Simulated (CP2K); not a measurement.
**B3LYP/cc-pVTZ run of SiH4 (silane)**

Aim: the energy change on altering one bond length of SiH4 (silane) at B3LYP/cc-pVTZ, from 2 runs. 

The results are computed with CP2K 2026.2.

2 further runs of the same task are left out: 2 that didn't finish.

**1. The structure to begin with**

SiH4 has 5 atoms, charge 0, and is taken as a singlet. As SMILES, `[SiH4]`. The shape is that of a PBE0-D4/def2-TZVP optimisation.

Bond lengths: Si1–H2 1.485 Å, Si1–H3 1.485 Å, Si1–H4 1.485 Å, Si1–H5 1.485 Å. Angles: H2–Si1–H3 109.5°, H2–Si1–H4 109.5°, H2–Si1–H5 109.5°, H3–Si1–H4 109.5°, H3–Si1–H5 109.5°, H4–Si1–H5 109.5°.

**2. A single-point energy at B3LYP/cc-pVTZ**

gas.inp

```
&GLOBAL
   PROJECT gas
   RUN_TYPE ENERGY
   PRINT_LEVEL MEDIUM
&END GLOBAL

&FORCE_EVAL
   METHOD QUICKSTEP
   &DFT
      BASIS_SET_FILE_NAME ./cc_pvtz.basis
      POTENTIAL_FILE_NAME POTENTIAL
      &QS
         METHOD GAPW
         EPS_DEFAULT 1.0E-10
      &END QS
      &MGRID
         CUTOFF 280
         REL_CUTOFF 50
         NGRIDS 4
      &END MGRID
      &POISSON
         PERIODIC NONE
         POISSON_SOLVER MULTIPOLE
      &END POISSON
      &SCF
         SCF_GUESS ATOMIC
         EPS_SCF 1.0E-07
         MAX_SCF 150
         ADDED_MOS 10
         &DIAGONALIZATION
            ALGORITHM STANDARD
         &END DIAGONALIZATION
         &MIXING
            METHOD DIRECT_P_MIXING
            ALPHA 0.4
         &END MIXING
      &END SCF
      &XC
         &XC_FUNCTIONAL
            &HYB_GGA_XC_B3LYP
            &END HYB_GGA_XC_B3LYP
         &END XC_FUNCTIONAL
         &HF
            FRACTION 0.2
            &SCREENING
               EPS_SCHWARZ 1.0E-10
            &END SCREENING
            &MEMORY
               MAX_MEMORY 1050
            &END MEMORY
         &END HF
      &END XC
      &PRINT
         &MOMENTS
            PERIODIC F
            REFERENCE COM
            MAX_MOMENT 1
         &END MOMENTS
         &MO ON
            ENERGIES T
            OCCUPATION_NUMBERS T
            NDIGITS 6
            &EACH
               QS_SCF 0
            &END EACH
            ADD_LAST NUMERIC
         &END MO
         &LOWDIN ON
         &END LOWDIN
         &HIRSHFELD OFF
         &END HIRSHFELD
      &END PRINT
   &END DFT
   &SUBSYS
      &CELL
         ABC 9.3 9.1 9.2
         PERIODIC NONE
      &END CELL
      &COORD
         Si     4.831700     4.228250     4.795750
         H      5.799300     3.539850     5.686750
         H      3.500700     4.273150     5.451850
         H      4.726600     3.487950     3.513250
         H      5.300200     5.612050     4.531650
      &END COORD
      &KIND Si
         BASIS_SET cc-pVTZ
         POTENTIAL ALL
         LEBEDEV_GRID 194
         RADIAL_GRID 100
      &END KIND
      &KIND H
         BASIS_SET cc-pVTZ
         POTENTIAL ALL
         LEBEDEV_GRID 194
         RADIAL_GRID 100
      &END KIND
   &END SUBSYS
&END FORCE_EVAL
```

Command:

```sh
$ OMP_NUM_THREADS=1 cp2k.psmp gas.inp > gas.out
```

Standard output:

```text
CP2K| version string:                                       CP2K version 2026.2
[...]
 GLOBAL| Method name                                                        CP2K
[...]
 GLOBAL| Run type                                                         ENERGY
[...]
 DFT| Spin restricted Kohn-Sham (RKS) calculation                            RKS
 DFT| Multiplicity                                                             1
[...]
 DFT| Charge                                                                   0
[...]
 FUNCTIONAL| HYB_GGA_XC_B3LYP:
[...]
 QS| Method:                                                                GAPW
[...]
 QS| Density cutoff [a.u.]:                                                140.0
[...]
 QS| Relative density cutoff [a.u.]:                                        25.0
[...]
                             - Atoms:                                          5
[...]
                             - Spherical basis functions:                     90
[...]
 Number of electrons:                                                         18
[...]
     1 P_Mix/Diag. 0.40E+00   14.7     0.93626248      -291.8277421583 -2.92E+02
[...]
    13 DIIS/Diag.  0.91E-07    2.0     0.00000006      -291.9184419533  1.71E-13
  *** SCF run converged in    13 steps ***
[...]
  Overlap energy of the core charge distribution:               0.00000012880157
  Self energy of the core charge distribution:               -131.30230308020512
  Core Hamiltonian energy:                                   -159.90254745954428
  Hartree energy:                                              30.82593427933105
  Exchange-correlation energy:                                 -4.64551583258177
  Hartree-Fock Exchange energy:                                -4.34490824286823
[...]
                     Mulliken Population Analysis
 #  Atom  Element  Kind  Atomic population                           Net charge
       1     Si       1         13.875420                              0.124580
       2     H        2          1.031404                             -0.031404
       3     H        2          1.031069                             -0.031069
       4     H        2          1.031109                             -0.031109
       5     H        2          1.030998                             -0.030998
 # Total charge                             18.000000                 -0.000000
[...]
  Dipole moment [Debye]
    X= -0.1803289E-02 Y=  0.2621034E-02 Z= -0.2052608E-02  Total=      0.0037861
 ENERGY| Total FORCE_EVAL ( QS ) energy [hartree]           -291.918441953310605
[...]
```

It took 40 s on 1 thread of AMD EPYC 7R43 (Zen 3), shared host; peak memory 0.57 GiB.

**3. The distorted shape, same level**

calc.inp

```
&GLOBAL
  PROJECT calc
  RUN_TYPE ENERGY
  PRINT_LEVEL MEDIUM
&END GLOBAL

&FORCE_EVAL
  METHOD QS
  &DFT
    BASIS_SET_FILE_NAME ./cc_pvtz.basis
    POTENTIAL_FILE_NAME POTENTIAL
    # Quickstep
    &QS
      METHOD GAPW
      EPS_DEFAULT 1.0E-10
    &END QS
    # plane-wave cutoff in Ry
    &MGRID
      CUTOFF 280
      REL_CUTOFF 50
      NGRIDS 4
    &END MGRID
    # isolated system
    &POISSON
      PERIODIC NONE
      POISSON_SOLVER MULTIPOLE
    &END POISSON
    &SCF
      SCF_GUESS ATOMIC
      EPS_SCF 1.0E-07
      MAX_SCF 80
      ADDED_MOS 5
      &DIAGONALIZATION
        ALGORITHM STANDARD
      &END DIAGONALIZATION
      &MIXING
        METHOD DIRECT_P_MIXING
        ALPHA 0.4
      &END MIXING
    &END SCF
    # exchange and correlation
    &XC
      &XC_FUNCTIONAL
        &HYB_GGA_XC_B3LYP
        &END HYB_GGA_XC_B3LYP
      &END XC_FUNCTIONAL
      # exact exchange
      &HF
        FRACTION 0.2
        &SCREENING
          EPS_SCHWARZ 1.0E-10
        &END SCREENING
        &MEMORY
          MAX_MEMORY 1050
        &END MEMORY
      &END HF
    &END XC
    # extra output
    &PRINT
      &MOMENTS
        PERIODIC F
        REFERENCE COM
        MAX_MOMENT 1
      &END MOMENTS
      &MO ON
        ENERGIES T
        OCCUPATION_NUMBERS T
        NDIGITS 6
        &EACH
          QS_SCF 0
        &END EACH
        ADD_LAST NUMERIC
      &END MO
      &LOWDIN ON
      &END LOWDIN
      &HIRSHFELD OFF
      &END HIRSHFELD
    &END PRINT
  &END DFT
  &SUBSYS
    # vacuum box
    &CELL
      ABC 9.3 10.2 9.2
      PERIODIC NONE
    &END CELL
    &COORD
      SCALED T
      Si   0.51953763   0.41419123   0.52127717
      H    0.62358065   0.34670103   0.61812500
      H    0.37641935   0.41859319   0.59259239
      H    0.50823656   0.34161279   0.38187500
      H    0.61021355   0.65838721   0.46960630
    &END COORD
    &KIND Si
      BASIS_SET cc-pVTZ
      POTENTIAL ALL
      LEBEDEV_GRID 194
      RADIAL_GRID 100
    &END KIND
    &KIND H
      BASIS_SET cc-pVTZ
      POTENTIAL ALL
      LEBEDEV_GRID 194
      RADIAL_GRID 100
    &END KIND
  &END SUBSYS
&END FORCE_EVAL
```

Command:

```sh
$ OMP_NUM_THREADS=1 cp2k.psmp -i calc.inp -o calc.out
```

Standard output:

```text
CP2K| version string:                                       CP2K version 2026.2
[...]
 GLOBAL| Method name                                                        CP2K
[...]
 GLOBAL| Run type                                                         ENERGY
[...]
 DFT| Spin restricted Kohn-Sham (RKS) calculation                            RKS
 DFT| Multiplicity                                                             1
[...]
 DFT| Charge                                                                   0
[...]
 FUNCTIONAL| HYB_GGA_XC_B3LYP:
[...]
 QS| Method:                                                                GAPW
[...]
 QS| Density cutoff [a.u.]:                                                140.0
[...]
 QS| Relative density cutoff [a.u.]:                                        25.0
[...]
                             - Atoms:                                          5
[...]
                             - Spherical basis functions:                     90
[...]
 Number of electrons:                                                         18
[...]
     1 P_Mix/Diag. 0.40E+00   13.9     0.87502587      -291.6653515773 -2.92E+02
[...]
    15 DIIS/Diag.  0.24E-07    2.1     0.00000004      -291.7992695713 -1.53E-12
  *** SCF run converged in    15 steps ***
[...]
  Overlap energy of the core charge distribution:               0.00000009663132
  Self energy of the core charge distribution:               -131.30230308020512
  Core Hamiltonian energy:                                   -160.15193101284552
  Hartree energy:                                              31.07902785035582
  Exchange-correlation energy:                                 -4.53357105599521
  Hartree-Fock Exchange energy:                                -4.30833940648925
[...]
                     Mulliken Population Analysis
 #  Atom  Element  Kind  Atomic population                           Net charge
       1     Si       1         13.840140                              0.159860
       2     H        2          1.004674                             -0.004674
       3     H        2          1.003680                             -0.003680
       4     H        2          1.004646                             -0.004646
       5     H        2          1.146861                             -0.146861
 # Total charge                             18.000000                  0.000000
[...]
  Dipole moment [Debye]
    X= -0.5815612E+00 Y= -0.1691907E+01 Z=  0.3256730E+00  Total=      1.8184680
 ENERGY| Total FORCE_EVAL ( QS ) energy [hartree]           -291.799269571252637
[...]
```

Wall time 46 s (1 thread of AMD EPYC 7R43 (Zen 3), shared host); peak memory 0.61 GiB.

**4. Results**

Level: B3LYP/cc-pVTZ.

| quantity | value |
| --- | --- |
| first shape: total energy | -291.91844 Eh |
| first shape: dipole moment | 0.00 D |
| first shape: HOMO energy | -9.65 eV |
| first shape: LUMO energy | 0.95 eV |
| first shape: HOMO–LUMO gap | 10.61 eV |
| distorted shape: total energy | -291.79927 Eh |
| distorted shape: dipole moment | 1.82 D |
| distorted shape: HOMO energy | -7.13 eV |
| distorted shape: LUMO energy | -3.08 eV |
| distorted shape: HOMO–LUMO gap | 4.05 eV |
| energy change with the Si1–H5 bond stretched from 1.485 to 2.672 Å | 3.243 eV |

In words: With the Si1–H5 bond stretched from 1.485 to 2.672 Å the energy rises by 3.24 eV (75 kcal/mol). The first shape isn't relaxed at this level, so the change isn't measured from a minimum. A restricted reference can't describe the breaking bond well at this length.
